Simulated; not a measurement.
Reaction (cleavage of the P–B bond): `PBS` + `N=C(O)O` → `OC(O)=NP` + `BS`

Computed with an electronic-structure code on PBE0-D4/def2-TZVP structures; ΔE is electronic, products minus reactants. CCSD(T)/CBS is the MP2 limit (def2-TZVPP, def2-QZVPP) plus CCSD(T) − MP2 in def2-TZVPP, frozen cores. This one scheme is used for every species. Functionals use def2-TZVPP. Each species was taken in one conformer, which may not be the lowest.

`PBS`:

Cartesian coordinates in Å:
```
P -0.630 1.048 -0.568
B 0.279 -0.605 -0.427
S 0.144 -1.753 0.917
H -0.530 1.508 0.767
H 0.425 1.827 -1.099
H 0.905 -1.008 -1.360
H -0.593 -1.018 1.770
```

`N=C(O)O`:

Cartesian coordinates in Å:
```
N 0.718 -0.023 0.878
C -0.061 0.132 -0.105
O -0.274 1.329 -0.647
O -0.792 -0.766 -0.780
H 0.788 -0.984 1.190
H 0.265 1.947 -0.139
H -0.645 -1.635 -0.397
```

`OC(O)=NP`:

Z-matrix (Å, degrees):
```
C
O 1 1.326
N 1 1.276 2 121.2
O 1 1.326 2 109.4 3 180.0
H 2 0.966 1 105.7 3 0.0
P 3 1.711 1 116.4 2 -180.0
H 4 0.975 1 107.1 2 180.0
H 6 1.418 3 99.5 1 132.3
H 6 1.418 3 99.5 1 -132.2
```

`BS`:

```xyz
5

B     0.466    0.339    0.062
S    -0.472   -1.132    0.328
H     1.541    0.369    0.576
H     0.040    1.237   -0.593
H    -1.575   -0.814   -0.372
```

```csv
level,ΔE (kJ/mol)
LDA (SPW92),33.8
r2SCAN0,35.0
```

Problem. What does CCSD(T)/CBS give? (An estimate is asked.)

Solution. The program gave: +34.0 kJ/mol. The listed levels differ from it by -0.2, 1.0 kJ/mol.

Problem. What do rigid-rotor, harmonic-oscillator terms from PBE0-D4/def2-TZVP frequencies (298.15 K, 1 bar) make of the CCSD(T)/CBS value? (An estimate is asked.)

Solution. Computed: ΔZPE = -4.3 kJ/mol, ΔH = +29.8 kJ/mol, ΔS = -7 J/(mol·K), ΔG = +32.0 kJ/mol.

Largest T1 diagnostic among the species: 0.016.

In def2-TZVPP, CCSD(T) changes the Hartree–Fock value by +10.4 kJ/mol (the triples alone add −0.2 kJ/mol) and MP2 changes it by +8.2 kJ/mol. From BLYP to BHLYP (50 % exact exchange), in def2-TZVPP and without D4, ΔE moves by −4.3 kJ/mol. Leaving LDA and LC-ωPBE aside and taking each functional with its dispersion term where it has one, the values, not all of them listed here, spread over 12.7 kJ/mol, from CAM-B3LYP-D4 to B97M-V. LDA lies −4.4 kJ/mol from PBE without D4.

CCSD(T)/CBS has its own doubt, a few kJ/mol and more with outer-core shells, so smaller differences from it don't rank the levels.

Wall-clock times of runs on species here (5 to 9 atoms): PBE0-D4/def2-TZVPP single point (4 runs), 0.55 to 4.6 s each; LC-wPBE/def2-TZVPP single point (3 runs), 1.4 to 4.4 s each; B97M-V/def2-TZVPP single point (4 runs), 1.9 to 16 s each; CCSD(T)/def2-QZVPP single point, 12 s; PBE0-D4/def2-TZVP relaxation (4 runs), 4.1 to 50 s each; PBE0-D4/def2-TZVP vibrational analysis (4 runs), 8 s to 3.4 min each. They ran on 2 threads of various AMD EPYC, Arm Neoverse and Intel Xeon processors. The hosts were shared, so the times are rough. The program was a development build.
